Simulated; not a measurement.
# Molecular dynamics of H2MgS

Input file:

```yaml
crystal:
  periodic: [false, false, false]
  atoms:
    - { symbol: Mg, position_ang: [-0.028812, -0.787627, 0.28301] }
    - { symbol: S, position_ang: [-0.578425, 1.011891, -1.099108] }
    - { symbol: H, position_ang: [0.342171, -2.114584, 1.269257] }
    - { symbol: H, position_ang: [0.320565, 1.83002, -0.473459] }
basis:
  gaussian: { orbitals: def2-SVP }
hamiltonian:
  xc: blyp
  dispersion: d4
md:
  timestep: 0.5
  n_steps: 166
  ensemble: nve
  temperature: 1000.0
  initial_velocities: maxwell_boltzmann
  seed: 232890
  masses: [{ species: H, mass: 3.016 }]
```

Launched with:

```bash
$ dft run input.yaml --threads 1 --pin off --max-ram 2048MiB --backend cpu --events-out ev --progress --plain --runs-dir out
```

It starts from a relaxed structure.

Output, in part (step lines, the closing report, with atoms numbered from 0):

```
md step     0: t =     0.00 fs  T =  1000.0 K  F+E_penalty+E_count = -16307.78934443 eV  E_kin = 0.258520 eV  conserved = -16307.53082443 eV  (22 SCF iters)
[... lines left out ...]
Total energy: -16307.74630075 eV, -599.2986227650 hartree
Atom 0 at    -0.047191    -0.784280     0.291311 Å, force     0.250822    -0.437189     0.280337 eV/Å
Atom 1 at    -0.567596     1.013294    -1.102175 Å, force    -0.661937    -0.597653    -0.468641 eV/Å
Atom 2 at     0.437401    -2.183109     1.252572 Å, force    -0.200987     0.450070    -0.285429 eV/Å
Atom 3 at     0.258340     1.856656    -0.491062 Å, force     0.612102     0.584771     0.473733 eV/Å
Dipole moment:     0.074520    -0.003759     0.175270 e Å
```

The steps, from the saved trajectory:

```json
{"time (fs)": "0.0", "T (K)": "1000", "potential energy less start (eV)": "0.000", "conserved less start (meV/atom)": "0.00"}
{"time (fs)": "2.5", "T (K)": "956", "potential energy less start (eV)": "0.011", "conserved less start (meV/atom)": "0.01"}
{"time (fs)": "5.0", "T (K)": "874", "potential energy less start (eV)": "0.033", "conserved less start (meV/atom)": "0.02"}
{"time (fs)": "7.5", "T (K)": "818", "potential energy less start (eV)": "0.047", "conserved less start (meV/atom)": "0.02"}
{"time (fs)": "10.0", "T (K)": "783", "potential energy less start (eV)": "0.056", "conserved less start (meV/atom)": "0.01"}
{"time (fs)": "12.5", "T (K)": "709", "potential energy less start (eV)": "0.075", "conserved less start (meV/atom)": "0.01"}
{"time (fs)": "15.0", "T (K)": "594", "potential energy less start (eV)": "0.105", "conserved less start (meV/atom)": "0.02"}
{"time (fs)": "17.5", "T (K)": "520", "potential energy less start (eV)": "0.124", "conserved less start (meV/atom)": "0.03"}
{"time (fs)": "20.0", "T (K)": "504", "potential energy less start (eV)": "0.128", "conserved less start (meV/atom)": "0.01"}
{"time (fs)": "22.5", "T (K)": "454", "potential energy less start (eV)": "0.141", "conserved less start (meV/atom)": "0.00"}
{"time (fs)": "25.0", "T (K)": "336", "potential energy less start (eV)": "0.172", "conserved less start (meV/atom)": "0.02"}
{"time (fs)": "27.5", "T (K)": "220", "potential energy less start (eV)": "0.202", "conserved less start (meV/atom)": "0.03"}
{"time (fs)": "30.0", "T (K)": "164", "potential energy less start (eV)": "0.216", "conserved less start (meV/atom)": "0.02"}
{"time (fs)": "32.5", "T (K)": "148", "potential energy less start (eV)": "0.220", "conserved less start (meV/atom)": "0.01"}
{"time (fs)": "35.0", "T (K)": "106", "potential energy less start (eV)": "0.231", "conserved less start (meV/atom)": "0.01"}
{"time (fs)": "37.5", "T (K)": "46", "potential energy less start (eV)": "0.247", "conserved less start (meV/atom)": "0.03"}
{"time (fs)": "40.0", "T (K)": "44", "potential energy less start (eV)": "0.247", "conserved less start (meV/atom)": "0.02"}
{"time (fs)": "42.5", "T (K)": "93", "potential energy less start (eV)": "0.235", "conserved less start (meV/atom)": "0.01"}
{"time (fs)": "45.0", "T (K)": "110", "potential energy less start (eV)": "0.230", "conserved less start (meV/atom)": "0.01"}
{"time (fs)": "47.5", "T (K)": "96", "potential energy less start (eV)": "0.234", "conserved less start (meV/atom)": "0.02"}
{"time (fs)": "50.0", "T (K)": "125", "potential energy less start (eV)": "0.226", "conserved less start (meV/atom)": "0.03"}
{"time (fs)": "52.5", "T (K)": "228", "potential energy less start (eV)": "0.200", "conserved less start (meV/atom)": "0.02"}
{"time (fs)": "55.0", "T (K)": "347", "potential energy less start (eV)": "0.169", "conserved less start (meV/atom)": "0.01"}
{"time (fs)": "57.5", "T (K)": "414", "potential energy less start (eV)": "0.152", "conserved less start (meV/atom)": "0.01"}
{"time (fs)": "60.0", "T (K)": "459", "potential energy less start (eV)": "0.140", "conserved less start (meV/atom)": "0.03"}
{"time (fs)": "62.5", "T (K)": "562", "potential energy less start (eV)": "0.113", "conserved less start (meV/atom)": "0.02"}
{"time (fs)": "65.0", "T (K)": "690", "potential energy less start (eV)": "0.080", "conserved less start (meV/atom)": "0.01"}
{"time (fs)": "67.5", "T (K)": "764", "potential energy less start (eV)": "0.061", "conserved less start (meV/atom)": "0.01"}
{"time (fs)": "70.0", "T (K)": "796", "potential energy less start (eV)": "0.053", "conserved less start (meV/atom)": "0.02"}
{"time (fs)": "72.5", "T (K)": "846", "potential energy less start (eV)": "0.040", "conserved less start (meV/atom)": "0.02"}
{"time (fs)": "75.0", "T (K)": "916", "potential energy less start (eV)": "0.022", "conserved less start (meV/atom)": "0.01"}
{"time (fs)": "77.5", "T (K)": "944", "potential energy less start (eV)": "0.015", "conserved less start (meV/atom)": "0.00"}
{"time (fs)": "80.0", "T (K)": "892", "potential energy less start (eV)": "0.028", "conserved less start (meV/atom)": "0.01"}
{"time (fs)": "82.5", "T (K)": "836", "potential energy less start (eV)": "0.043", "conserved less start (meV/atom)": "0.03"}
```

The run went to its last step. The conserved energy stayed within 0.03 meV per atom of its start (net change 0.026 meV per atom), so the integration is sound. The temperature averaged 0.53 of the 1000 K drawn at the start: a run that starts near a minimum puts about half its kinetic energy into the potential. A run of 0.083 ps of so small a system gives no equilibrium averages.

The same pairs are bonded in the first frame and the last. Pairs count as bonded within 1.25 times the sum of covalent radii (0.12 Å more for H–H).

Last frame:

```xyz
4
Properties=species:S:1:pos:R:3
Mg -0.047 -0.784 0.291
S -0.568 1.013 -1.102
H 0.437 -2.183 1.253
H 0.258 1.857 -0.491
```

Time of the run: 72 s on 1 CPU thread of a shared host.
